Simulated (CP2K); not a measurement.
# C3H4F2 (SMILES F/C=C\CF): PBE0/TZV2P-MOLOPT-PBE0-GTH (core potential)

What is the energy change on altering one bond length of C3H4F2 at PBE0/TZV2P-MOLOPT-PBE0-GTH (core potential)? 

The results are computed with CP2K 2026.2.

### 1 The molecule

C3H4F2: 9 atoms, total charge 0, spin state singlet. SMILES: `F/C=C\CF`. The coordinates come from a PBE0-D4/def2-TZVP relaxation. This is one conformer, not always the lowest.

Bond lengths: F1–C2 1.336 Å, C2–C3 1.320 Å, C3–C4 1.485 Å, C4–F5 1.387 Å, C2–H6 1.084 Å, C3–H7 1.084 Å, C4–H8 1.095 Å, C4–H9 1.091 Å. Some angles: F1–C2–C3 122.6°, C2–C3–C4 124.9°, C3–C4–F5 109.9°, F1–C2–H6 112.2°, C3–C2–H6 125.2°, C2–C3–H7 117.2°, C4–C3–H7 117.9°, C3–C4–H8 111.0°, C3–C4–H9 111.5°, F5–C4–H8 107.0°.

### 2 A single-point energy at PBE0/TZV2P-MOLOPT-PBE0-GTH (core potential)

molecule.xyz reads:

```xyz
9

F     -1.771300     0.696200    -0.764200
C     -0.756800    -0.083800    -1.148800
C      0.269900    -0.355400    -0.364300
C      0.439500     0.155200     1.019400
F      1.656600     0.811400     1.133700
H     -0.888900    -0.458700    -2.156900
H      1.042400    -1.001300    -0.765600
H      0.449800    -0.666700     1.742700
H     -0.352600     0.856800     1.286900
```

molecule.inp reads:

```
&GLOBAL
  PROJECT molecule
  RUN_TYPE ENERGY
  PRINT_LEVEL MEDIUM
&END GLOBAL

&FORCE_EVAL
  METHOD Quickstep
  &DFT
    BASIS_SET_FILE_NAME BASIS_MOLOPT_UZH
    BASIS_SET_FILE_NAME BASIS_ADMM_UZH
    POTENTIAL_FILE_NAME POTENTIAL_UZH
    CHARGE 0
    MULTIPLICITY 1
    # Quickstep
    &QS
      METHOD GPW
      EPS_DEFAULT 1.0E-10
    &END QS
    &MGRID
      CUTOFF 400
      REL_CUTOFF 50
      NGRIDS 4
    &END MGRID
    &POISSON
      PERIODIC NONE
      POISSON_SOLVER MULTIPOLE
    &END POISSON
    &SCF
      SCF_GUESS ATOMIC
      EPS_SCF 1.0E-06
      MAX_SCF 50
      &OT ON
        MINIMIZER CG
        PRECONDITIONER FULL_ALL
      &END OT
      &OUTER_SCF
        EPS_SCF 1.0E-06
        MAX_SCF 5
      &END OUTER_SCF
    &END SCF
    &XC
      &XC_FUNCTIONAL
        &PBE
          SCALE_X 0.75
          SCALE_C 1.0
        &END PBE
      &END XC_FUNCTIONAL
      &HF
        FRACTION 0.25
        &SCREENING
          EPS_SCHWARZ 1.0E-09
          SCREEN_ON_INITIAL_P F
        &END SCREENING
        &INTERACTION_POTENTIAL
          POTENTIAL_TYPE COULOMB
        &END INTERACTION_POTENTIAL
        &MEMORY
          MAX_MEMORY 1050
        &END MEMORY
      &END HF
    &END XC
    &AUXILIARY_DENSITY_MATRIX_METHOD
      ADMM_TYPE ADMMS
      EXCH_CORRECTION_FUNC PBEX
    &END AUXILIARY_DENSITY_MATRIX_METHOD
    # extra output
    &PRINT
      &MOMENTS
        PERIODIC F
        REFERENCE COM
        MAX_MOMENT 1
      &END MOMENTS
      &MO_CUBES
        NLUMO 3
        NHOMO -1
        WRITE_CUBE F
      &END MO_CUBES
      &HIRSHFELD OFF
      &END HIRSHFELD
    &END PRINT
  &END DFT
  # structure
  &SUBSYS
    &CELL
      ABC [angstrom] 10.4 8.9 10.9
      PERIODIC NONE
    &END CELL
    &TOPOLOGY
      COORD_FILE_NAME molecule.xyz
      COORD_FILE_FORMAT XYZ
      &CENTER_COORDINATES
      &END CENTER_COORDINATES
    &END TOPOLOGY
    &KIND F
      BASIS_SET ORB TZV2P-MOLOPT-PBE0-GTH-q7
      BASIS_SET AUX_FIT admm-tzp-q7
      POTENTIAL GTH-PBE0-q7
    &END KIND
    &KIND C
      BASIS_SET ORB TZV2P-MOLOPT-PBE0-GTH-q4
      BASIS_SET AUX_FIT admm-tzp-q4
      POTENTIAL GTH-PBE0-q4
    &END KIND
    &KIND H
      BASIS_SET ORB TZV2P-MOLOPT-PBE0-GTH-q1
      BASIS_SET AUX_FIT admm-tzp-q1
      POTENTIAL GTH-PBE0-q1
    &END KIND
  &END SUBSYS
&END FORCE_EVAL
```

Command:

```
$ OMP_NUM_THREADS=1 cp2k.psmp -i molecule.inp > molecule.out 2>&1
```

Output:

```text
CP2K| version string:                                       CP2K version 2026.2
[...]
 GLOBAL| Method name                                                        CP2K
[...]
 GLOBAL| Run type                                                         ENERGY
[...]
 DFT| Spin restricted Kohn-Sham (RKS) calculation                            RKS
 DFT| Multiplicity                                                             1
[...]
 DFT| Charge                                                                   0
[...]
 FUNCTIONAL| PBE:
 QS| Method:                                                                 GPW
[...]
 QS| Density cutoff [a.u.]:                                                200.0
[...]
 QS| Relative density cutoff [a.u.]:                                        25.0
[...]
                             - Atoms:                                          9
[...]
                             - Spherical basis functions:                    201
[...]
 Number of electrons:                                                         30
[...]
     1 OT CG       0.15E+00    6.5     0.10670233       -64.5285621344 -6.45E+01
[...]
    29 OT CG       0.12E+00    4.3     0.00000063       -67.8095242365 -2.35E-10
  *** SCF run converged in    29 steps ***
[...]
  Overlap energy of the core charge distribution:               0.00000289177104
  Self energy of the core charge distribution:               -176.62486273242729
  Core Hamiltonian energy:                                     50.79641278067488
  Hartree energy:                                              73.93291131582748
  Exchange-correlation energy:                                -12.23926583674411
  Hartree-Fock Exchange energy:                                -3.67472265556591
  Total energy:                                               -67.80952423646391
[...]
                     Mulliken Population Analysis
 #  Atom  Element  Kind  Atomic population                           Net charge
       1     F        1          7.241399                             -0.241399
       2     C        2          3.816524                              0.183476
       3     C        2          4.058855                             -0.058855
       4     C        2          3.862484                              0.137516
       5     F        1          7.293960                             -0.293960
       6     H        3          0.935723                              0.064277
       7     H        3          0.924293                              0.075707
       8     H        3          0.936772                              0.063228
       9     H        3          0.929989                              0.070011
 # Total charge                             30.000000                  0.000000
[...]
  Dipole moment [Debye]
    X= -0.6894109E+00 Y= -0.1667124E+01 Z= -0.7218498E+00  Total=      1.9431054
[...]
 WARNING : did not converge in ot_eigensolver
 number of iterations          299  exceeded maximum
 current gradient / target gradient   7.0005028682940400E-004  /    1.0000000000000001E-005
[...]
 HOMO - LUMO gap [eV] :    7.751308
 ENERGY| Total FORCE_EVAL ( QS ) energy [hartree]            -67.809524236463915
[...]
```

It took 3.4 min on 1 thread of Intel Xeon at 2.70GHz, shared host; peak memory 0.98 GiB.

### 3 The distorted shape, same level

calc.inp reads:

```
&FORCE_EVAL
  METHOD Quickstep
  &DFT
    BASIS_SET_FILE_NAME BASIS_MOLOPT_UZH
    BASIS_SET_FILE_NAME BASIS_ADMM_UZH
    POTENTIAL_FILE_NAME POTENTIAL_UZH
    CHARGE 0
    MULTIPLICITY 1
    &QS
      METHOD GPW
      EPS_DEFAULT 1.0E-10
    &END QS
    &MGRID
      CUTOFF 400
      REL_CUTOFF 50
      NGRIDS 4
    &END MGRID
    &POISSON
      PERIODIC NONE
      POISSON_SOLVER MULTIPOLE
    &END POISSON
    &SCF
      SCF_GUESS ATOMIC
      EPS_SCF 1.0E-06
      MAX_SCF 50
      &OT ON
        MINIMIZER DIIS
        PRECONDITIONER FULL_ALL
      &END OT
      &OUTER_SCF
        EPS_SCF 1.0E-06
        MAX_SCF 10
      &END OUTER_SCF
    &END SCF
    &XC
      &XC_FUNCTIONAL
        &PBE
          SCALE_X 0.75
          SCALE_C 1.0
        &END PBE
      &END XC_FUNCTIONAL
      &HF
        FRACTION 0.25
        &SCREENING
          EPS_SCHWARZ 1.0E-09
          SCREEN_ON_INITIAL_P F
        &END SCREENING
        &INTERACTION_POTENTIAL
          POTENTIAL_TYPE COULOMB
        &END INTERACTION_POTENTIAL
        &MEMORY
          MAX_MEMORY 1050
        &END MEMORY
      &END HF
    &END XC
    &AUXILIARY_DENSITY_MATRIX_METHOD
      ADMM_TYPE ADMMS
      EXCH_CORRECTION_FUNC PBEX
    &END AUXILIARY_DENSITY_MATRIX_METHOD
    &PRINT
      &MOMENTS
        PERIODIC F
        REFERENCE COM
        MAX_MOMENT 1
      &END MOMENTS
      &MO_CUBES
        NLUMO 5
        NHOMO -1
        WRITE_CUBE F
      &END MO_CUBES
      &HIRSHFELD OFF
      &END HIRSHFELD
    &END PRINT
  &END DFT
  &SUBSYS
    &CELL
      ABC [angstrom] 11.2 9.3 10.9
      PERIODIC NONE
    &END CELL
    &COORD
      F     -2.582881     1.320185    -0.456527
      C     -0.756800    -0.083800    -1.148800
      C      0.269900    -0.355400    -0.364300
      C      0.439500     0.155200     1.019400
      F      1.656600     0.811400     1.133700
      H     -0.888900    -0.458700    -2.156900
      H      1.042400    -1.001300    -0.765600
      H      0.449800    -0.666700     1.742700
      H     -0.352600     0.856800     1.286900
    &END COORD
    &TOPOLOGY
      &CENTER_COORDINATES
      &END CENTER_COORDINATES
    &END TOPOLOGY
    &KIND F
      BASIS_SET ORB TZV2P-MOLOPT-PBE0-GTH-q7
      BASIS_SET AUX_FIT admm-tzp-q7
      POTENTIAL GTH-PBE0-q7
    &END KIND
    &KIND C
      BASIS_SET ORB TZV2P-MOLOPT-PBE0-GTH-q4
      BASIS_SET AUX_FIT admm-tzp-q4
      POTENTIAL GTH-PBE0-q4
    &END KIND
    &KIND H
      BASIS_SET ORB TZV2P-MOLOPT-PBE0-GTH-q1
      BASIS_SET AUX_FIT admm-tzp-q1
      POTENTIAL GTH-PBE0-q1
    &END KIND
  &END SUBSYS
&END FORCE_EVAL
&GLOBAL
  PROJECT calc
  RUN_TYPE ENERGY
  PRINT_LEVEL MEDIUM
&END GLOBAL
```

Command:

```
$ OMP_NUM_THREADS=1 cp2k.psmp calc.inp > calc.out
```

Output:

```text
CP2K| version string:                                       CP2K version 2026.2
[...]
 GLOBAL| Method name                                                        CP2K
[...]
 GLOBAL| Run type                                                         ENERGY
[...]
 DFT| Spin restricted Kohn-Sham (RKS) calculation                            RKS
 DFT| Multiplicity                                                             1
[...]
 DFT| Charge                                                                   0
[...]
 FUNCTIONAL| PBE:
 QS| Method:                                                                 GPW
[...]
 QS| Density cutoff [a.u.]:                                                200.0
[...]
 QS| Relative density cutoff [a.u.]:                                        25.0
[...]
                             - Atoms:                                          9
[...]
                             - Spherical basis functions:                    201
[...]
 Number of electrons:                                                         30
[...]
     1 OT DIIS     0.15E+00    7.2     0.10680677       -64.6517301730 -6.47E+01
[...]
    31 OT DIIS     0.15E+00    8.0     0.00000092       -67.6430753151 -6.33E-10
  *** SCF run converged in    31 steps ***
[...]
  Overlap energy of the core charge distribution:               0.00000288868964
  Self energy of the core charge distribution:               -176.62486273242729
  Core Hamiltonian energy:                                     50.17572053608480
  Hartree energy:                                              74.47669891843077
  Exchange-correlation energy:                                -12.06680239603793
  Hartree-Fock Exchange energy:                                -3.60383252979787
  Total energy:                                               -67.64307531505789
[...]
                     Mulliken Population Analysis
 #  Atom  Element  Kind  Atomic population                           Net charge
       1     F        1          7.462772                             -0.462772
       2     C        2          3.880963                              0.119037
       3     C        2          3.956132                              0.043868
       4     C        2          3.849215                              0.150785
       5     F        1          7.279653                             -0.279653
       6     H        3          0.865395                              0.134605
       7     H        3          0.887123                              0.112877
       8     H        3          0.926694                              0.073306
       9     H        3          0.892052                              0.107948
 # Total charge                             30.000000                 -0.000000
[...]
  Dipole moment [Debye]
    X=  0.3341572E+01 Y= -0.4172105E+01 Z= -0.9269308E+00  Total=      5.4251047
[...]
 WARNING : did not converge in ot_eigensolver
 number of iterations          299  exceeded maximum
 current gradient / target gradient   6.3391103788417065E-004  /    1.0000000000000001E-005
[...]
 HOMO - LUMO gap [eV] :    4.056769
 ENERGY| Total FORCE_EVAL ( QS ) energy [hartree]            -67.643075315057885
[...]
```

Run time: 3.2 min. Hardware: 1 thread of Intel Xeon at 2.70GHz, shared host; peak memory 1.1 GiB.

### 4 Summary of results

At PBE0/TZV2P-MOLOPT-PBE0-GTH (core potential):

| quantity | value |
| --- | --- |
| first shape: total energy | -67.80952 Eh |
| first shape: dipole moment | 1.94 D |
| first shape: HOMO energy | -7.90 eV |
| first shape: LUMO energy | -0.15 eV |
| first shape: HOMO–LUMO gap | 7.75 eV |
| distorted shape: total energy | -67.64308 Eh |
| distorted shape: dipole moment | 5.43 D |
| distorted shape: HOMO energy | -8.99 eV |
| distorted shape: LUMO energy | -4.93 eV |
| distorted shape: HOMO–LUMO gap | 4.06 eV |
| energy change with the F1–C2 bond stretched from 1.336 to 2.405 Å | 4.529 eV |

**Reading.** With the F1–C2 bond stretched from 1.336 to 2.405 Å the energy rises by 4.53 eV (104 kcal/mol). A restricted reference can't describe the breaking bond well at this length.
